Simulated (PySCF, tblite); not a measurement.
# C5H6O2: Lewis adducts, NMR shifts, part 3 of 4

tblite 0.8.0 and PySCF 2.14.0. Atoms count from 0. Earlier steps stand in the parts before.

## Step 18: Relaxing the molecule with GFN2-xTB

This step treats C6H9O2−, `CC#C[C@](C)([O-])OC`.

What the job is given:

```
{"job": {"kind": "relax", "xc": "GFN2-xTB", "basis": "xTB"}, "charge": -1, "multiplicity": 1}
C     -3.207600    -0.069200     0.414100
C     -1.814800    -0.073400     0.103500
C     -0.600400    -0.106200    -0.122700
C      0.774600    -0.133400    -0.519900
O      1.176300    -0.475100    -1.577900
O      1.562300     0.209900     0.503500
C      2.965900     0.209400     0.225500
H     -3.689400    -0.990200     0.096700
H     -3.705200     0.760300    -0.113200
H     -3.418000     0.059800     1.501900
H      3.450700     0.532800     1.150100
H      3.193300     0.880300    -0.592400
H      3.292200    -0.804900    -0.017300
C      0.655300     1.227200    -1.169200
H      1.548200     1.472900    -1.761500
H     -0.244500     1.254600    -1.811600
H      0.529700     2.024600    -0.382800
```

Output:

```text
step      E/eV     max force
  0    -694.47061   16.289
  1    -696.77918    8.044
  2    -696.98521   10.654
  3    -698.05456    2.957
  4    -698.31177    2.403
  5    -698.44019    1.214
  6    -698.60185    0.706
  7    -698.64331    0.678
  8    -698.69962    0.434
  9    -698.71426    0.309
 10    -698.72128    0.276
 11    -698.72687    0.195
 12    -698.73221    0.236
 13    -698.73712    0.216
 14    -698.74169    0.169
 15    -698.74519    0.132
 16    -698.74766    0.128
 17    -698.74979    0.148
 18    -698.75238    0.170
 19    -698.75556    0.206
 20    -698.75894    0.162
 21    -698.76220    0.147
 22    -698.76554    0.139
 23    -698.76910    0.210
 24    -698.77296    0.233
 25    -698.77742    0.189
 26    -698.78293    0.198
 27    -698.78981    0.268
 28    -698.79775    0.321
 29    -698.80536    0.281
 30    -698.81136    0.187
 31    -698.81636    0.188
 32    -698.82199    0.295
 33    -698.82775    0.503
 34    -698.83785    0.504
 35    -698.85161    0.587
 36    -698.86799    0.297
 37    -698.87233    0.244
 38    -698.87684    0.157
 39    -698.87983    0.179
 40    -698.88220    0.164
 41    -698.88482    0.174
 42    -698.88696    0.129
 43    -698.88948    0.116
 44    -698.89224    0.107
 45    -698.89517    0.141
 46    -698.89677    0.117
 47    -698.89818    0.125
 48    -698.89896    0.077
 49    -698.90005    0.081
 50    -698.90068    0.087
 51    -698.90176    0.065
 52    -698.90251    0.076
 53    -698.90346    0.102
 54    -698.90465    0.105
 55    -698.90629    0.101
 56    -698.90821    0.137
 57    -698.91020    0.191
 58    -698.91168    0.226
 59    -698.91355    0.182
 60    -698.91528    0.097
 61    -698.91723    0.077
 62    -698.91839    0.105
 63    -698.91989    0.077
 64    -698.92072    0.082
 65    -698.92156    0.078
 66    -698.92285    0.093
 67    -698.92463    0.112
 68    -698.92646    0.089
 69    -698.92785    0.075
 70    -698.92896    0.073
 71    -698.92987    0.071
 72    -698.93053    0.068
 73    -698.93098    0.039
 74    -698.93121    0.032
 75    -698.93135    0.036
 76    -698.93147    0.035
 77    -698.93158    0.032
 78    -698.93169    0.024
 79    -698.93183    0.029
 80    -698.93201    0.036
 81    -698.93222    0.044
 82    -698.93249    0.049
 83    -698.93287    0.048
 84    -698.93346    0.064
 85    -698.93425    0.080
 86    -698.93507    0.077
 87    -698.93577    0.064
 88    -698.93634    0.061
 89    -698.93670    0.105
 90    -698.93739    0.067
 91    -698.93808    0.049
 92    -698.93869    0.060
 93    -698.93919    0.077
 94    -698.94001    0.086
 95    -698.94090    0.097
 96    -698.94202    0.082
 97    -698.94270    0.060
 98    -698.94293    0.135
 99    -698.94352    0.062
100    -698.94385    0.065
101    -698.94422    0.062
102    -698.94437    0.073
103    -698.94455    0.041
104    -698.94471    0.034
105    -698.94483    0.047
106    -698.94507    0.056
107    -698.94534    0.080
108    -698.94559    0.040
109    -698.94581    0.034
110    -698.94601    0.055
111    -698.94627    0.086
112    -698.94654    0.073
113    -698.94684    0.042
114    -698.94702    0.027
115    -698.94711    0.029
116    -698.94721    0.031
117    -698.94731    0.037
118    -698.94744    0.027
119    -698.94759    0.034
120    -698.94778    0.037
121    -698.94802    0.044
122    -698.94821    0.028
123    -698.94836    0.032
124    -698.94847    0.016
125    -698.94855    0.031
126    -698.94860    0.027
127    -698.94866    0.021
128    -698.94873    0.023
129    -698.94885    0.020
130    -698.94893    0.018
131    -698.94902    0.024
132    -698.94909    0.036
133    -698.94915    0.015
134    -698.94919    0.049
135    -698.94922    0.030
136    -698.94925    0.013
137    -698.94927    0.014
138    -698.94931    0.016
139    -698.94937    0.025
140    -698.94944    0.022
141    -698.94953    0.020
142    -698.94964    0.021
143    -698.94976    0.027
144    -698.94986    0.035
145    -698.94993    0.027
146    -698.94996    0.013
147    -698.94997    0.007
```

Along the way: (not every step is listed)

| step | energy from step 0 (eV) | largest force (eV/Å) |
| --- | --- | --- |
| 0 | 0.0000 | 16.2892 |
| 1 | -2.3086 | 8.0436 |
| 2 | -2.5146 | 10.6545 |
| 3 | -3.5840 | 2.9568 |
| 4 | -3.8412 | 2.4033 |
| 5 | -3.9696 | 1.2136 |
| 6 | -4.1312 | 0.7058 |
| 7 | -4.1727 | 0.6778 |
| 8 | -4.2290 | 0.4336 |
| 21 | -4.2916 | 0.1473 |
| 34 | -4.3672 | 0.5039 |
| 47 | -4.4276 | 0.1248 |
| 60 | -4.4447 | 0.0969 |
| 73 | -4.4604 | 0.0391 |
| 86 | -4.4645 | 0.0769 |
| 99 | -4.4729 | 0.0620 |
| 112 | -4.4759 | 0.0733 |
| 125 | -4.4779 | 0.0306 |
| 138 | -4.4787 | 0.0159 |
| 142 | -4.4790 | 0.0211 |
| 143 | -4.4792 | 0.0267 |
| 144 | -4.4792 | 0.0353 |
| 145 | -4.4793 | 0.0271 |
| 146 | -4.4794 | 0.0130 |
| 147 | -4.4794 | 0.0071 |

Close pairs (by a distance rule), those that changed most:

| bond | before (Å) | after (Å) | change (Å) |
| --- | --- | --- | --- |
| C3–O5 | 1.336 | 1.602 | +0.266 |
| C3–O4 | 1.182 | 1.270 | +0.087 |
| C2–C3 | 1.431 | 1.495 | +0.064 |
| O5–C6 | 1.431 | 1.375 | -0.056 |
| C3–C13 | 1.512 | 1.559 | +0.046 |
| C13–H16 | 1.127 | 1.088 | -0.039 |
| C1–C2 | 1.236 | 1.202 | -0.034 |
| C0–C1 | 1.427 | 1.458 | +0.031 |

The final coordinates are the input of the step that follows.

## Step 19: Infrared spectrum with GFN2-xTB

What the job is given:

```
{"job": {"kind": "ir", "xc": "GFN2-xTB", "basis": "xTB"}, "charge": -1, "multiplicity": 1}
C     -2.865561    -0.383050     0.789109
C     -1.597345    -0.057086     0.148421
C     -0.568806     0.268187    -0.380922
C      0.762897     0.440928    -1.038617
O      1.212471    -0.600535    -1.608789
O      1.651753     0.916941     0.206550
C      2.485085    -0.078242     0.661133
H     -3.165446    -1.403726     0.539802
H     -3.650979     0.301016     0.456586
H     -2.773746    -0.303740     1.875069
H      2.152052    -0.481216     1.635002
H      3.513639     0.300867     0.772363
H      2.483845    -0.894921    -0.082905
C      0.713366     1.762289    -1.864028
H      1.691711     1.935222    -2.306671
H     -0.026924     1.659985    -2.657724
H      0.450555     2.596463    -1.217501
```

Output:

```text
mode    cm-1     km/mol
  1     -12.8      0.03
  2      37.6      4.32
  3      86.7      2.13
  4      98.2      7.41
  5     174.2      0.16
  6     218.9      2.29
  7     258.0      1.28
  8     259.4      2.74
  9     289.9      8.66
 10     355.9      5.03
 11     368.1      4.78
 12     415.9      4.51
 13     456.0    190.23
 14     557.0     91.98
 15     586.5     18.55
 16     708.3     61.97
 17     914.0     84.23
 18    1000.3    116.57
 19    1025.7     63.99
 20    1027.6     19.18
 21    1030.1     12.98
 22    1106.9     29.08
 23    1137.6     45.14
 24    1143.9     43.14
 25    1158.2      2.76
 26    1338.5      0.40
 27    1366.5    136.08
 28    1383.5      6.68
 29    1427.6    292.39
 30    1478.8      1.15
 31    1483.0      0.28
 32    1483.9      0.89
 33    1485.2      9.14
 34    1492.3      2.82
 35    1504.8     30.58
 36    2353.1      1.55
 37    2769.9    178.28
 38    2801.6     26.40
 39    2837.6    228.87
 40    2945.4     74.34
 41    2951.8     65.10
 42    2968.4     93.47
 43    2988.2     84.98
 44    3012.1     60.31
 45    3020.9     69.59
ZPE 344.049  H(298)-E 374.550  G(298)-E 250.672 kJ/mol  S 415.49 J/(mol K)
```

Which atoms move in the most intense modes:

| cm⁻¹ | km/mol | atoms |
| --- | --- | --- |
| 456 | 190.2 | O5 54 %, C2 17 %, C3 15 % |
| 557 | 92.0 | C2 39 %, C3 25 %, O4 19 % |
| 1000 | 116.6 | H15 34 %, H16 19 %, C13 18 %, C3 11 % |
| 1366 | 136.1 | C3 24 %, H12 23 %, O4 15 %, H10 15 % |
| 1428 | 292.4 | C3 35 %, O4 20 %, H12 19 % |
| 2770 | 178.3 | H10 77 %, H11 14 % |
| 2838 | 228.9 | H11 74 %, H10 17 % |
| 2968 | 93.5 | H7 40 %, H9 40 %, H8 18 % |

## Step 20: Relaxing the molecule at PBE0-D3(BJ)/ma-def2-SVP

This step treats C6H9O2−, `CC#C[C@](C)([O-])OC`.

Settings changed since step 19:

```diff
@@ -1,2 +1,2 @@
-{"job": {"kind": "ir", "xc": "GFN2-xTB", "basis": "xTB"}, "charge": -1, "multiplicity": 1}
+{"job": {"xc": "PBE0", "basis": "ma-def2-SVP", "d3": "d3bj", "grid": 1, "kind": "geom"}, "charge": -1, "multiplicity": 1}
 C     -2.865561    -0.383050     0.789109
```

Output:

```text
step   0  E = -383.73958874  max force = 0.030814
step   1  E = -383.74400646  max force = 0.004326
step   2  E = -383.74454859  max force = 0.002608
step   3  E = -383.74474573  max force = 0.003320
step   4  E = -383.74482683  max force = 0.000556
step   5  E = -383.74487919  max force = 0.000900
step   6  E = -383.74490048  max force = 0.000537
step   7  E = -383.74491273  max force = 0.000271
optimisation converged
```

Run time: 2 min. Hardware: 1 thread of Arm Neoverse V1, shared host; peak memory 0.79 GiB.

The steps of the relaxation:

| step | energy from step 0 (eV) | largest force component (eV/Å) |
| --- | --- | --- |
| 0 | 0.0000 | 1.5845 |
| 1 | -0.1202 | 0.2225 |
| 2 | -0.1350 | 0.1341 |
| 3 | -0.1403 | 0.1707 |
| 4 | -0.1425 | 0.0286 |
| 5 | -0.1440 | 0.0463 |
| 6 | -0.1445 | 0.0276 |
| 7 | -0.1449 | 0.0139 |

Close pairs (by a distance rule), those that changed most:

| bond | before (Å) | after (Å) | change (Å) |
| --- | --- | --- | --- |
| C3–O5 | 1.602 | 1.520 | -0.082 |
| C2–C3 | 1.495 | 1.524 | +0.028 |
| C3–O4 | 1.270 | 1.289 | +0.019 |
| C1–C2 | 1.202 | 1.219 | +0.017 |
| C3–C13 | 1.559 | 1.543 | -0.015 |
| C13–H16 | 1.088 | 1.103 | +0.015 |
| C13–H14 | 1.088 | 1.101 | +0.013 |
| C0–H7 | 1.093 | 1.104 | +0.012 |

The final coordinates are the input of the step that follows.

| at the end point | value |
| --- | --- |
| point group (found at 0.08 Å tolerance) | C1 |
| rotational constants (GHz, main isotopes) | 2.973, 1.283, 1.091 |

## Step 21: Harmonic vibrations (C₆H₉O₂−): PBE0-D3(BJ)/ma-def2-SVP

What the job is given:

```
{"job": {"xc": "PBE0", "basis": "ma-def2-SVP", "d3": "d3bj", "grid": 2, "kind": "hessian"}, "charge": -1, "multiplicity": 1}
C     -2.676706    -0.451534     0.959352
C     -1.461147    -0.080380     0.247901
C     -0.437277     0.200897    -0.350262
C      0.830177     0.475356    -1.149868
O      1.266930    -0.562004    -1.778033
O      1.789333     1.020774    -0.104053
C      2.358214     0.017418     0.662884
H     -2.991004    -1.483677     0.723283
H     -3.521681     0.211614     0.704383
H     -2.542482    -0.395975     2.053795
H      1.652865    -0.388761     1.423341
H      3.229755     0.436792     1.197697
H      2.687942    -0.826070     0.026694
C      0.598047     1.732278    -2.014945
H      1.543115     1.944688    -2.537749
H     -0.184060     1.515127    -2.758561
H      0.304434     2.608521    -1.413190
```

Output:

```text
coarse grid: 14272 points
cycle   1  E = -383.4357485055  dE =  8.808e-01  |g| = 1.021e+00  |ddm| = 1.338e+01
cycle   2  E = -378.4792669191  dE =  4.956e+00  |g| = 3.134e+00  |ddm| = 1.601e+03
cycle   3  E = -383.4752635613  dE = -4.996e+00  |g| = 8.822e-01  |ddm| = 1.596e+03
cycle   4  E = -383.6469397563  dE = -1.717e-01  |g| = 3.205e-01  |ddm| = 2.847e+00
cycle   5  E = -383.6558566411  dE = -8.917e-03  |g| = 2.743e-01  |ddm| = 4.724e+00
cycle   6  E = -383.6735015151  dE = -1.764e-02  |g| = 9.056e-02  |ddm| = 1.567e+00
cycle   7  E = -383.6750068376  dE = -1.505e-03  |g| = 3.888e-02  |ddm| = 6.962e-01
cycle   8  E = -383.6752989166  dE = -2.921e-04  |g| = 5.059e-03  |ddm| = 1.890e-01
cycle   9  E = -383.6753044421  dE = -5.526e-06  |g| = 1.677e-03  |ddm| = 6.886e-02
final grid: 138016 points
cycle  10  E = -383.7448923622  dE = -1.896e-05  |g| = 1.350e-02  |ddm| = 2.111e-01
cycle  11  E = -383.7448399744  dE =  5.239e-05  |g| = 2.122e-02  |ddm| = 3.710e-01
cycle  12  E = -383.7449289859  dE = -8.901e-05  |g| = 2.387e-03  |ddm| = 2.825e-01
cycle  13  E = -383.7449302510  dE = -1.265e-06  |g| = 4.295e-04  |ddm| = 3.061e-02
cycle  14  E = -383.7449302835  dE = -3.247e-08  |g| = 1.830e-04  |ddm| = 2.399e-03
cycle  15  E = -383.7449302906  dE = -7.098e-09  |g| = 5.947e-05  |ddm| = 5.483e-04
cycle  16  E = -383.7449302913  dE = -7.648e-10  |g| = 2.261e-05  |ddm| = 3.482e-04
cycle  17  E = -383.7449302914  dE = -1.028e-10  |g| = 5.309e-06  |ddm| = 1.185e-04
cycle  18  E = -383.7449302915  dE = -1.216e-11  |g| = 8.628e-07  |ddm| = 3.856e-05
converged SCF energy = -383.7449302915

mode    cm-1
  1      33.2
  2      75.8
  3     106.9
  4     140.7
  5     147.2
  6     241.2
  7     263.7
  8     285.6
  9     315.7
 10     389.5
 11     391.3
 12     463.8
 13     559.3
 14     593.4
 15     631.0
 16     743.5
 17     952.2
 18    1031.7
 19    1034.0
 20    1035.0
 21    1058.3
 22    1152.1
 23    1170.1
 24    1176.4
 25    1191.2
 26    1322.4
 27    1371.2
 28    1382.9
 29    1420.7
 30    1439.8
 31    1442.3
 32    1448.4
 33    1450.0
 34    1451.5
 35    1488.0
 36    2322.1
 37    2937.5
 38    3014.8
 39    3031.0
 40    3034.9
 41    3079.2
 42    3090.0
 43    3094.0
 44    3137.7
 45    3153.7
ZPE 354.662  H(298)-E 383.692  G(298)-E 263.774 kJ/mol  S 402.21 J/(mol K)
```

It took 19 min on 1 thread of Arm Neoverse V1, shared host; peak memory 3 GiB.

Zero-point energy 354.66 kJ/mol (xTB gave 344.05).

## Step 22: Single point (C6H9O2−): wB97X-D3(BJ)/ma-def2-TZVP

Geometry: PBE0-D3(BJ)/ma-def2-SVP.

Settings changed since step 21:

```diff
@@ -1,2 +1,2 @@
-{"job": {"xc": "PBE0", "basis": "ma-def2-SVP", "d3": "d3bj", "grid": 2, "kind": "hessian"}, "charge": -1, "multiplicity": 1}
+{"job": {"kind": "sp", "xc": "wB97X", "basis": "ma-def2-TZVP", "d3": "d3bj", "grid": 2}, "charge": -1, "multiplicity": 1}
 C     -2.676706    -0.451534     0.959352
```

Output:

```text
coarse grid: 14272 points
cycle   1  E = -384.4992818776  dE =  1.161e+00  |g| = 1.105e+00  |ddm| = 5.624e+00
cycle   2  E = -384.3164574009  dE =  1.828e-01  |g| = 1.512e+00  |ddm| = 2.634e+02
cycle   3  E = -384.7449807250  dE = -4.285e-01  |g| = 1.888e-01  |ddm| = 2.601e+02
cycle   4  E = -384.7511336659  dE = -6.153e-03  |g| = 9.437e-02  |ddm| = 2.352e+00
cycle   5  E = -384.7527582181  dE = -1.625e-03  |g| = 2.178e-02  |ddm| = 1.562e+00
cycle   6  E = -384.7528734280  dE = -1.152e-04  |g| = 6.226e-03  |ddm| = 4.814e-01
cycle   7  E = -384.7528875161  dE = -1.409e-05  |g| = 1.077e-03  |ddm| = 2.316e-01
cycle   8  E = -384.7528885079  dE = -9.918e-07  |g| = 5.302e-04  |ddm| = 6.483e-02
final grid: 138016 points
cycle   9  E = -384.7412034221  dE = -6.002e-05  |g| = 6.760e-03  |ddm| = 2.552e-01
cycle  10  E = -384.7412025274  dE =  8.948e-07  |g| = 7.291e-03  |ddm| = 2.561e-02
cycle  11  E = -384.7412109691  dE = -8.442e-06  |g| = 5.127e-04  |ddm| = 8.519e-03
cycle  12  E = -384.7412110266  dE = -5.748e-08  |g| = 2.488e-04  |ddm| = 2.460e-03
cycle  13  E = -384.7412110434  dE = -1.680e-08  |g| = 7.356e-05  |ddm| = 1.011e-03
cycle  14  E = -384.7412110451  dE = -1.694e-09  |g| = 4.002e-05  |ddm| = 3.736e-04
converged SCF energy = -384.7412110451
```

Wall time 33 s (1 thread of Arm Neoverse V1, shared host); peak memory 1.5 GiB.

## Step 23: Single point (CH3−): wB97X-D3(BJ)/ma-def2-TZVP

Geometry: PBE0-D3(BJ)/ma-def2-SVP.

What the job is given:

```
{"job": {"kind": "sp", "xc": "wB97X", "basis": "ma-def2-TZVP", "d3": "d3bj", "grid": 2}, "charge": -1, "multiplicity": 1}
C      0.132473    -0.101303     0.226832
H      0.872309    -0.010293    -0.598983
H     -0.683927    -0.781647    -0.101811
H     -0.300412     0.903247     0.428426
```

Output:

```text
coarse grid: 2952 points
cycle   1  E = -39.7944406716  dE = -1.743e-01  |g| = 4.683e-01  |ddm| = 1.137e+00
cycle   2  E = -39.8057913310  dE = -1.135e-02  |g| = 5.088e-01  |ddm| = 9.159e-01
cycle   3  E = -39.8779751186  dE = -7.218e-02  |g| = 2.677e-02  |ddm| = 4.285e-01
cycle   4  E = -39.8784150054  dE = -4.399e-04  |g| = 1.374e-02  |ddm| = 4.974e-02
cycle   5  E = -39.8785554010  dE = -1.404e-04  |g| = 3.271e-03  |ddm| = 4.025e-02
cycle   6  E = -39.8785743041  dE = -1.890e-05  |g| = 9.069e-04  |ddm| = 2.251e-02
cycle   7  E = -39.8785768418  dE = -2.538e-06  |g| = 2.816e-04  |ddm| = 1.104e-02
final grid: 27328 points
cycle   8  E = -39.8753804572  dE = -7.557e-06  |g| = 1.367e-03  |ddm| = 9.857e-03
cycle   9  E = -39.8753808548  dE = -3.976e-07  |g| = 1.324e-03  |ddm| = 2.845e-03
cycle  10  E = -39.8753813312  dE = -4.764e-07  |g| = 1.814e-04  |ddm| = 1.194e-03
cycle  11  E = -39.8753814189  dE = -8.769e-08  |g| = 9.112e-05  |ddm| = 1.413e-03
cycle  12  E = -39.8753814508  dE = -3.188e-08  |g| = 2.732e-05  |ddm| = 1.200e-03
cycle  13  E = -39.8753814538  dE = -3.038e-09  |g| = 9.149e-06  |ddm| = 3.764e-04
converged SCF energy = -39.8753814538
```

Run time: 0.36 s. Hardware: 1 thread of Arm Neoverse V1, shared host.

## Step 24: Single point (C₆H₉O₂−): wB97X-D3(BJ)/ma-def2-TZVP in dichloromethane

Geometry: PBE0-D3(BJ)/ma-def2-SVP.

What the job is given:

```
{"job": {"kind": "sp", "xc": "wB97X", "basis": "ma-def2-TZVP", "d3": "d3bj", "grid": 2, "solvent": "dichloromethane"}, "charge": -1, "multiplicity": 1}
C     -2.676706    -0.451534     0.959352
C     -1.461147    -0.080380     0.247901
C     -0.437277     0.200897    -0.350262
C      0.830177     0.475356    -1.149868
O      1.266930    -0.562004    -1.778033
O      1.789333     1.020774    -0.104053
C      2.358214     0.017418     0.662884
H     -2.991004    -1.483677     0.723283
H     -3.521681     0.211614     0.704383
H     -2.542482    -0.395975     2.053795
H      1.652865    -0.388761     1.423341
H      3.229755     0.436792     1.197697
H      2.687942    -0.826070     0.026694
C      0.598047     1.732278    -2.014945
H      1.543115     1.944688    -2.537749
H     -0.184060     1.515127    -2.758561
H      0.304434     2.608521    -1.413190
```

Output:

```text
final grid: 138016 points
cycle   1  E = -384.8308150823  dE = -4.466e-03  |g| = 5.933e-02  |ddm| = 1.534e+00
cycle   2  E = -384.8309848500  dE = -1.698e-04  |g| = 6.266e-02  |ddm| = 5.985e-01
cycle   3  E = -384.8318426681  dE = -8.578e-04  |g| = 9.031e-03  |ddm| = 9.704e-02
cycle   4  E = -384.8318790012  dE = -3.633e-05  |g| = 3.627e-03  |ddm| = 9.379e-02
cycle   5  E = -384.8318843414  dE = -5.340e-06  |g| = 1.338e-03  |ddm| = 2.770e-02
cycle   6  E = -384.8318847939  dE = -4.525e-07  |g| = 3.744e-04  |ddm| = 5.290e-03
cycle   7  E = -384.8318848527  dE = -5.884e-08  |g| = 1.078e-04  |ddm| = 5.744e-03
cycle   8  E = -384.8318848594  dE = -6.709e-09  |g| = 5.999e-05  |ddm| = 2.435e-03
converged SCF energy = -384.8318848594
```

It took 30 s on 1 thread of Arm Neoverse V1, shared host; peak memory 1.7 GiB.

## Step 25: Single point (CH₃−): wB97X-D3(BJ)/ma-def2-TZVP in dichloromethane

Geometry: PBE0-D3(BJ)/ma-def2-SVP.

What the job is given:

```
{"job": {"kind": "sp", "xc": "wB97X", "basis": "ma-def2-TZVP", "d3": "d3bj", "grid": 2, "solvent": "dichloromethane"}, "charge": -1, "multiplicity": 1}
C      0.132473    -0.101303     0.226832
H      0.872309    -0.010293    -0.598983
H     -0.683927    -0.781647    -0.101811
H     -0.300412     0.903247     0.428426
```

Output:

```text
final grid: 27328 points
cycle   1  E = -39.9758235783  dE = -4.278e-03  |g| = 4.648e-02  |ddm| = 3.141e-01
cycle   2  E = -39.9765086307  dE = -6.851e-04  |g| = 3.417e-02  |ddm| = 1.233e-01
cycle   3  E = -39.9768878694  dE = -3.792e-04  |g| = 7.286e-03  |ddm| = 3.562e-02
cycle   4  E = -39.9769640718  dE = -7.620e-05  |g| = 1.414e-03  |ddm| = 4.910e-02
cycle   5  E = -39.9769697057  dE = -5.634e-06  |g| = 5.692e-04  |ddm| = 8.139e-03
cycle   6  E = -39.9769706710  dE = -9.652e-07  |g| = 1.324e-04  |ddm| = 4.193e-03
cycle   7  E = -39.9769707165  dE = -4.557e-08  |g| = 4.849e-05  |ddm| = 9.123e-04
cycle   8  E = -39.9769707205  dE = -3.977e-09  |g| = 4.683e-06  |ddm| = 3.248e-04
converged SCF energy = -39.9769707205
```

It took 0.39 s on 1 thread of Arm Neoverse V1, shared host.

(Part 3 of 4 ends here.)
